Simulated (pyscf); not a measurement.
Structures and frequencies: ωB97X-D3(BJ)/def2-SVP in PySCF. MP2 and CC: frozen core, UHF for open shells. ΔMP2 is the change of the MP2 total energy from the triple- to the quadruple-zeta basis.

### Question
PBE/def2-TZVP puts the barrier of AsH₃ + HO–SiH₃ -> H₃Si–AsH₂ + H₂O (four-centre exchange; singlet surface; As–H, O–Si broken, As–Si, H–O formed) at 38.4 kcal/mol and the reaction energy at +11.2 kcal/mol, from the separated reactants. What do PBE0-D3(BJ)/def2-TZVP, M06-2X/def2-TZVP, CCSD(T)/def2-TZVPP + ΔMP2(QZVPP) give on the same structures?

### Answer
PBE0-D3(BJ): ΔE‡ = 40.2 kcal/mol, ΔE = +10.9 kcal/mol; M06-2X: ΔE‡ = 44.7 kcal/mol, ΔE = +15.3 kcal/mol; CCSD(T): ΔE‡ = 46.6 kcal/mol, ΔE = +12.6 kcal/mol. PBE's barrier lies under all of them, by 1.8 to 8.2 kcal/mol. Its reaction energy lies among theirs. One saddle was located; it need not be the lowest between these sides. The CCSD(T) − MP2 part came from the unnamed code, without density fitting, on the same reference. The frozen core leaves the outer d or s,p core shells of the metals and heavy elements correlated in the MP2 and CC values, and def2-TZVPP describes them poorly, which can shift differences by a few kcal/mol. Elements up to Kr have no core potential and no relativistic terms here.
